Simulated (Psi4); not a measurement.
# MP2/cc-pVTZ (density fitting, density fitting for correlation, sweep point 3) run of BPH6 (SMILES [BH3-][PH3+])

Aim: the vertical ionisation energy of BPH6 at MP2/cc-pVTZ (density fitting, density fitting for correlation, sweep point 3), from 2 runs. 

Program for the calculation: Psi4 1.11.

## (1) The molecule

The species is BPH6 (8 atoms), meant as a singlet with charge 0. SMILES: `[BH3-][PH3+]`. The coordinates come from a PBE0-D4/def2-TZVP relaxation.

Bond lengths: B1–P2 1.910 Å, B1–H3 1.209 Å, B1–H4 1.209 Å, B1–H5 1.209 Å, P2–H6 1.408 Å, P2–H7 1.409 Å, P2–H8 1.408 Å. Some angles: B1–P2–H6 118.0°, B1–P2–H7 118.1°, B1–P2–H8 118.0°, P2–B1–H3 103.8°, P2–B1–H4 103.8°, P2–B1–H5 103.8°, H6–P2–H7 99.7°, H6–P2–H8 99.7°, H7–P2–H8 99.7°, H3–B1–H4 114.5°.

## (2) A single-point energy at MP2/cc-pVTZ (density fitting, density fitting for correlation, sweep point 3)

File job.inp:

```
memory 1600 MB

molecule {
  0 1
  B     -0.556100     0.227200    -0.914000
  P      0.433900    -0.181600     0.667700
  H     -1.693400     0.343100    -0.520100
  H     -0.367800    -0.730200    -1.628000
  H     -0.055500     1.254200    -1.309900
  H      0.418800     0.755700     1.718800
  H      1.823100    -0.380300     0.547100
  H      0.089200    -1.345200     1.382600
  units angstrom
  symmetry c1
}

set {
  basis cc-pVTZ
  puream true
  scf_type df
  num_frozen_docc 6
}

e = energy("mp2")
```

Started as:

```
$ psi4 -n 1 job.inp job.out
```

job.out:

```text
[...]
  Running in c1 symmetry.
[...]
  Nuclear repulsion =   59.544517156228110
[...]
  Multiplicity = 1
[...]
  Nalpha       = 13
  Nbeta        = 13
[...]
    Number of basis functions: 148
[...]
   @DF-RHF iter   1:  -368.80123666066106   -3.34040e-01   2.30794e-03 ADIIS/DIIS
[...]
   @DF-RHF iter  10:  -368.90437277477986   -4.54747e-12   1.69769e-09 DIIS
[...]
    Orbital Energies [Eh]
    ---------------------
    Doubly Occupied:
       1A    -80.003673     2A     -7.546820     3A     -7.527870
       4A     -5.441328     5A     -5.441328     6A     -5.440181
       7A     -0.923819     8A     -0.694403     9A     -0.585224
      10A     -0.585197    11A     -0.439093    12A     -0.437237
      13A     -0.437223
[...]
  @DF-RHF Final Energy:  -368.90437277477986
   => Energetics <=
    Nuclear Repulsion Energy =             59.5445171562281104
    One-Electron Energy =                -625.8909848365042308
    Two-Electron Energy =                 197.4420949054961909
    Total Energy =                       -368.9043727747798584
[...]
 Multipole Moments:
 ------------------------------------------------------------------------------------
     Multipole            Electronic (a.u.)      Nuclear  (a.u.)        Total (a.u.)
 ------------------------------------------------------------------------------------
 L = 1.  Multiply by 2.5417464519 to convert [e a0] to [Debye]
 Dipole X            :          1.1463963           -0.2562415            0.8901548
 Dipole Y            :         -0.4737775            0.1061634           -0.3676141
 Dipole Z            :          1.8305401           -0.4084037            1.4221363
 Magnitude           :                                                    1.7175528
[...]
```

Wall time 2.2 s (1 thread of Intel Xeon 6975P-C (Granite Rapids), shared host); peak memory 0.35 GiB.

## (3) The doublet cation

File job.in:

```
memory 1600 MB

molecule geom {
  1 2
  B     -0.556100     0.227200    -0.914000
  P      0.433900    -0.181600     0.667700
  H     -1.693400     0.343100    -0.520100
  H     -0.367800    -0.730200    -1.628000
  H     -0.055500     1.254200    -1.309900
  H      0.418800     0.755700     1.718800
  H      1.823100    -0.380300     0.547100
  H      0.089200    -1.345200     1.382600
  units angstrom
  symmetry c1
}

set {
  basis cc-pVTZ
  reference uhf
  puream true
  scf_type df
  num_frozen_docc 6
  maxiter 150
}

E, wfn = energy('mp2', return_wfn=True)
```

Started as:

```
$ psi4 -i job.in -o job.out -n 1
```

job.out:

```text
[...]
  Running in c1 symmetry.
[...]
  Nuclear repulsion =   59.544517156228110
[...]
  Multiplicity = 2
[...]
  Nalpha       = 13
  Nbeta        = 12
[...]
    Number of basis functions: 148
[...]
   @DF-UHF iter   1:  -368.38921859940450    7.79776e-02   2.01386e-03 DIIS/ADIIS
[...]
   @DF-UHF iter  21:  -368.52242479892453   -1.02887e-11   4.83698e-09 DIIS
[...]
   @S^2 Observed:                7.828492600E-01
[...]
    Orbital Energies [Eh]
    ---------------------
    Alpha Occupied:
       1A    -80.212608     2A     -7.840586     3A     -7.757215
       4A     -5.652117     5A     -5.652054     6A     -5.651280
       7A     -1.150250     8A     -1.006979     9A     -0.849630
      10A     -0.791715    11A     -0.769646    12A     -0.734051
      13A     -0.692712
    Alpha Virtual:
      14A     -0.058595    15A     -0.057422    16A     -0.045622
      17A     -0.029653    18A     -0.002019    19A      0.000043
      20A      0.036745    21A      0.055219    22A      0.065403
      23A      0.079343    24A      0.120771    25A      0.127794
[...]
  @DF-UHF Final Energy:  -368.52242479892453
   => Energetics <=
    Nuclear Repulsion Energy =             59.5445171562281104
    One-Electron Energy =                -619.6265149729188124
    Two-Electron Energy =                 191.5595730177660698
    Total Energy =                       -368.5224247989245896
  UHF NO Occupations:
  HONO-2 :   11  A 1.9997374
  HONO-1 :   12  A 1.9840911
[...]
 Multipole Moments:
 ------------------------------------------------------------------------------------
     Multipole            Electronic (a.u.)      Nuclear  (a.u.)        Total (a.u.)
 ------------------------------------------------------------------------------------
 L = 1.  Multiply by 2.5417464519 to convert [e a0] to [Debye]
 Dipole X            :          0.0980527           -0.2562415           -0.1581888
 Dipole Y            :          0.1915027            0.1061634            0.2976661
 Dipole Z            :          0.4240472           -0.4084037            0.0156435
 Magnitude           :                                                    0.3374515
[...]
```

Run time: 2.9 s. Hardware: 1 thread of Intel Xeon 6975P-C (Granite Rapids), shared host; peak memory 0.36 GiB.

## (4) What came out

Level: MP2/cc-pVTZ (density fitting, density fitting for correlation, sweep point 3), 6 core orbitals frozen.

```
                                                                  quantity          value
                                                singlet BPH6: total energy  -369.21138 Eh
                         singlet BPH6: HOMO energy (Hartree–Fock orbitals)      -11.90 eV
                         singlet BPH6: LUMO energy (Hartree–Fock orbitals)        3.11 eV
                       singlet BPH6: HOMO–LUMO gap (Hartree–Fock orbitals)       15.01 eV
                 singlet BPH6: correlation energy (6 core orbitals frozen)     -307.0 mEh
                                              doublet cation: total energy  -368.79634 Eh
doublet cation: HOMO energy (Hartree–Fock orbitals) (highest over α and β)      -18.40 eV
 doublet cation: LUMO energy (Hartree–Fock orbitals) (lowest over α and β)       -9.01 eV
               doublet cation: correlation energy (6 core orbitals frozen)     -273.9 mEh
                         doublet cation: ⟨S²⟩ of the reference determinant          0.783
                        vertical ionisation energy (to the doublet cation)      11.294 eV
```

The vertical ionisation energy comes to 11.29 eV (260 kcal/mol).
